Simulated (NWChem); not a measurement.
System: pyridine (C5H5N); SMILES c1ccncc1

All runs: NWChem. All runs use the structure optimised with PBE0/def2-SVP. Level: B3LYP/def2-SVP with COSMO at NWChem's default radii, gas-phase geometry; rows give the dielectric constant.

| dielectric constant | electrostatic solvation energy (kcal/mol) | dipole in solution (D) |
|---|---|---|
| 1.5 | -1.3 | 2.34 |
| 2.4 | -2.3 | 2.53 |
| 4.8 | -3.2 | 2.72 |
| 37.5 | -4.1 | 2.91 |
| 46.7 | -4.2 | 2.92 |
